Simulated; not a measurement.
A run for the program: R-PBE0/def2-TZVPPD on SiH4 (SMILES [SiH4]) with ghost functions, monomers drawn apart or pushed together. Files ending in .json are basis or fitting sets from the Basis Set Exchange.

Input:
```yaml
crystal:
  periodic: [false, false, false]
  atoms:
    - {symbol: Si, position_ang: [0.10655027, -0.31917526, 0.64220098]}
    - {symbol: H, position_ang: [-0.27518128, -0.53061173, -0.77427612]}
    - {symbol: H, position_ang: [0.68623971, -1.55908719, 1.19231386]}
    - {symbol: H, position_ang: [-1.14324738, 0.00998596, 1.38020952]}
    - {symbol: H, position_ang: [1.04486590, 0.81481815, 0.74117111]}
basis:
  gaussian:
    orbitals: def2-TZVPPD.json
    ghost_atoms:
      - {symbol: O, position_ang: [0.94928183, 0.10485858, 3.54515708]}
      - {symbol: C, position_ang: [0.07611220, 0.38938746, 4.31697039]}
      - {symbol: O, position_ang: [-1.21786287, 0.53068063, 4.00438989]}
      - {symbol: H, position_ang: [0.22442314, 0.57263226, 5.38866262]}
      - {symbol: H, position_ang: [-1.31700003, 0.36210765, 3.04888612]}
hamiltonian:
  xc: {name: PBE0}
scf: {lower_state_search: off}
```

The head of its log:

```
WARN dft: RAYON_NUM_THREADS=2 ignored (pool sized by the plan → 2); use --threads N
Functional definition: PBE0
these checks for a lower state are left out or cut short: stability, starts, cluster_reference, orbital_swaps, neighbouring_geometries, increment
integrals: 0.19 GiB planned
1182 factors; their error is unknown
mean field: 1.56 GiB planned
mean field evaluation 1: about -7938.8055 eV, gradient 9.0e0 eV
mean field evaluation 2: about -7939.0345 eV, gradient 4.0e0 eV
```

What total energy does the run end on?

-291.7565 hartree.
